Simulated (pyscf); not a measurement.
Structures and frequencies: ωB97X-D3(BJ)/def2-SVP in PySCF.

Problem. PBE/def2-TZVP puts the barrier of H₂N–BH–NH₂ (SMILES NBN) + HCl (SMILES Cl) → H₂N–B(NH₂)–Cl (SMILES NB(N)Cl) + H₂ (SMILES [H][H]) (four-centre exchange; singlet surface; B–H, Cl–H broken, B–Cl, H–H formed) at 1.19 eV and the reaction energy at -0.67 eV, from the separated reactants. What do B3LYP-D3(BJ)/def2-TZVP, PBE0-D3(BJ)/def2-TZVP, ωB97M-D3(BJ)/def2-TZVP give on the same structures?

Solution. B3LYP-D3(BJ): ΔE‡ = 1.41 eV, ΔE = -0.68 eV; PBE0-D3(BJ): ΔE‡ = 1.27 eV, ΔE = -0.70 eV; ωB97M-D3(BJ): ΔE‡ = 1.47 eV, ΔE = -0.68 eV. PBE's barrier lies under all of them, by roughly 0.1 to 0.3 eV. Its reaction energy lies within about 0.03 eV of all of them. One saddle was located; it need not be the lowest between these sides.
